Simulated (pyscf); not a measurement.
O=SiH–OH (SMILES O=[SiH]O) + HCl (SMILES Cl) → O=Si=O (SMILES O=[Si]=O) + H₂ (SMILES [H][H]) + HCl (SMILES Cl) (multi-bond step; singlet surface; H–Si, H–O, Cl–H broken, H–H, Cl–H formed). PySCF, gas phase, ωB97X-D3(BJ)/def2-SVP geometries. Energies in eV from the separated reactants.

| level | barrier | reaction energy |
|---|---|---|
| ωB97X-D3(BJ)/def2-TZVP | ? | +2.29 |
| PBE/def2-TZVP | 1.63 | +1.96 |
| r²SCAN/def2-TZVP | 1.78 | +2.11 |
| B3LYP-D3(BJ)/def2-TZVP | ? | ? |
| PBE0-D3(BJ)/def2-TZVP | 1.93 | +2.30 |
| ωB97M-D3(BJ)/def2-TZVP | 2.15 | +2.22 |

**Question.** What belongs in the gaps?

**Answer.** 
- ωB97X-D3(BJ)/def2-TZVP, barrier: 2.16
- B3LYP-D3(BJ)/def2-TZVP, barrier: 1.94
- B3LYP-D3(BJ)/def2-TZVP, reaction energy: +2.12

On the product side the descent ends in a bound adduct, 0.38 eV under the separated species and 0.24 eV under the saddle at ωB97X-D3(BJ)/def2-TZVP. At ωB97X-D3(BJ)/def2-TZVP, PBE, r²SCAN, B3LYP-D3(BJ), PBE0-D3(BJ), ωB97M-D3(BJ) the saddle lies under the separated products, which points to a path from their complex (located at ωB97X-D3(BJ) alone), and parting the products costs more than the saddle. The same reactants have a lower exit, to O=SiH–Cl + H₂O (highest point, the separated products, at +0.31 eV at ωB97M-D3(BJ)/def2-TZVP, against +2.15 eV here). O=SiH–OH lies 0.43 eV over its isomer HO–Si:–OH [singlet] (electronic energy, ωB97M-D3(BJ)/def2-TZVP). One saddle was located; it need not be the lowest between these sides.
